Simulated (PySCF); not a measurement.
**CH4N (methyl amino radical) at 6 levels**

Wanted: a comparison of 6 runs (UHF/3-21G, U-r2SCAN/def2-TZVP, U-wB97M-V/def2-TZVP, UBLYP/def2-TZVP, UM06-2X/def2-TZVP, UPBE/def2-TZVP) of CH4N (methyl amino radical). Input form: a Python script.

The results are computed with PySCF 2.14.0.

2 further runs of the same task are left out: 2 set aside as unsound or not needed.

### 1 The structure to begin with

The species is CH4N (6 atoms), meant as a doublet with charge 0. As SMILES, `C[NH]`. The C1–H3 distance was set to 1.982 Å, away from the relaxed value. At this shape a bond of the SMILES string is far longer than usual.

Bond lengths: C1–N2 1.430 Å, C1–H4 1.091 Å, C1–H5 1.101 Å, N2–H6 1.025 Å. Angles: C1–N2–H6 106.9°, N2–C1–H4 110.8°, N2–C1–H5 111.7°, H4–C1–H5 108.6°.

### 2 The energy at UHF/3-21G (run 1)

calc.py

```python
from pyscf import gto

mol = gto.M(
    atom='''
C        0.091263      -0.790750       0.457673
N       -0.124837      -0.094350       1.687373
H       -0.267300       0.373500      -1.106000
H       -0.553537      -1.668750       0.391273
H        1.138263      -1.114550       0.352773
H        0.512963       0.707650       1.691673
''',
    spin=1,
    max_memory=1860,
    verbose=3,
    basis='3-21g',
)

hf = mol.UHF()
hf.conv_tol = 1e-10
hf.kernel()
if not hf.converged:
    hf = hf.newton().run(hf.mo_coeff, hf.mo_occ)

e_final = hf.e_tot
print(f'total energy: {e_final:.8f} hartree')
```

On the command line:

```
$ OMP_NUM_THREADS=1 python calc.py
```

The program printed:

```text
converged SCF energy = -93.9610317098446  <S^2> = 1.2575492  2S+1 = 2.4556459
total energy: -93.96103171 hartree
```

It took 0.91 s on 1 thread of Arm Neoverse V1, shared host; peak memory 0.12 GiB.

### 3 The energy at U-r2SCAN/def2-TZVP (run 2)

calc.py

```python
from pyscf import gto, dft

molecule = gto.M(
    atom='''
C      0.091263    -0.790750     0.457673
N     -0.124837    -0.094350     1.687373
H     -0.267300     0.373500    -1.106000
H     -0.553537    -1.668750     0.391273
H      1.138263    -1.114550     0.352773
H      0.512963     0.707650     1.691673
''',
    charge=0,
    verbose=3,
    spin=1,
    max_memory=1860,
    basis='def2-tzvp',
)

myscf = dft.UKS(molecule, xc='r2scan')
myscf.conv_tol = 1e-10
myscf.grids.level = 5
myscf.kernel()
if not myscf.converged:
    myscf = myscf.newton().run(myscf.mo_coeff, myscf.mo_occ)

energy = myscf.e_tot
print('E = %.10f Eh' % energy)
```

On the command line:

```
$ OMP_NUM_THREADS=1 python calc.py
```

The program printed:

```text
converged SCF energy = -95.073809121765  <S^2> = 0.90718428  2S+1 = 2.15145
E = -95.0738091218 Eh
```

Run time: 54 s. Hardware: 1 thread of Arm Neoverse V1, shared host; peak memory 0.48 GiB.

Runs 3 to 4 aren't shown in full; the table further down has their settings and results.

### 4 A single-point energy at UM06-2X/def2-TZVP (run 5)

run.py

```python
from pyscf import gto, dft

system = gto.M(
    atom='''
C      0.172462    -1.494301     0.864877
N     -0.235908    -0.178296     3.188673
H     -0.505124     0.705813    -2.090037
H     -1.046033    -3.153480     0.739399
H      2.151005    -2.106194     0.666644
H      0.969360     1.337265     3.196799
''',
    unit='bohr',
    verbose=4,
    max_memory=1860,
    basis='def2-tzvp',
    spin=1,
)

mf = dft.UKS(system)
mf.xc = 'm06-2x'
mf.conv_tol = 1e-10
mf.grids.level = 5
mf.kernel()
if not mf.converged:
    mf = mf.newton().run(mf.mo_coeff, mf.mo_occ)

etot = mf.e_tot
print(f'total energy: {etot:.8f} hartree')
```

On the command line:

```
$ OMP_NUM_THREADS=1 python run.py
```

The program printed:

```text
PySCF version 2.14.0

[... 125 lines left out ...]
converged SCF energy = -95.0680241415788  <S^2> = 0.88175194  2S+1 = 2.1276766
total energy: -95.06802414 hartree
```

Wall time 65 s (1 thread of Arm Neoverse V1, shared host); peak memory 0.48 GiB.

### 5 The energy at UPBE/def2-TZVP (run 6)

input.py

```python
from pyscf import gto, dft

mol = gto.M(
    atom='''
C    0.091263  -0.790750   0.457673
N   -0.124837  -0.094350   1.687373
H   -0.267300   0.373500  -1.106000
H   -0.553537  -1.668750   0.391273
H    1.138263  -1.114550   0.352773
H    0.512963   0.707650   1.691673
''',
    max_memory=1860,
    verbose=3,
    spin=1,
    basis='def2-tzvp',
)

calc0 = dft.UKS(mol, xc='pbe')
calc0.conv_tol = 1e-10
calc0.grids.level = 5
calc0.kernel()
if not calc0.converged:
    calc0 = calc0.newton().run(calc0.mo_coeff, calc0.mo_occ)

energy = calc0.e_tot
print(f'total energy: {energy:.8f} hartree')
```

On the command line:

```
$ OMP_NUM_THREADS=1 python input.py
```

The program printed:

```text
WARN: HOMO -0.217821517279198 >= LUMO -0.217821517279209

converged SCF energy = -95.0086267944621  <S^2> = 0.81332926  2S+1 = 2.0623572
total energy: -95.00862679 hartree
```

Run time: 20 s. Hardware: 1 thread of Arm Neoverse V1, shared host; peak memory 0.42 GiB.

### 6 All runs side by side

```
run                level  integration grid  nlc grid  energy (Eh)  dipole moment (D)  HOMO energy (eV)  LUMO energy (eV)  wall time
  1            UHF/3-21G                 –         –   -93.961032               1.93            -10.64              3.26     0.91 s
  2   U-r2SCAN/def2-TZVP                 5         –   -95.073809               1.63             -6.53             -3.58       54 s
  3  U-wB97M-V/def2-TZVP                 5         1   -95.068834               1.70             -9.86             -1.10       97 s
  4      UBLYP/def2-TZVP                 5         –   -95.099009               1.60             -6.24             -4.33       20 s
  5    UM06-2X/def2-TZVP                 5         –   -95.068024               1.74             -8.92             -2.31       65 s
  6       UPBE/def2-TZVP                 5         –   -95.008627               1.62             -6.28             -4.30       20 s
```

### 7 Results

| quantity | value |
| --- | --- |
| run 6: total energy | -95.00863 Eh |
| run 6: dipole moment | 1.62 D |
| run 6: HOMO energy (highest over α and β) | -6.28 eV |
| run 6: LUMO energy (lowest over α and β) | -4.30 eV |
| run 6: ⟨S²⟩ | 0.813 |

What this shows: The dipole moment (its size) runs from 1.60 D (UBLYP/def2-TZVP) to 1.93 D (UHF/3-21G). The two ends differ in method and basis. Totals of different functionals can't be ranked against each other. Spin contamination of the reference: run 1 ⟨S²⟩ = 1.26, run 2 ⟨S²⟩ = 0.91, run 5 ⟨S²⟩ = 0.88, run 3 ⟨S²⟩ = 0.88. All runs together took 4.3 min, the longest 97 s.
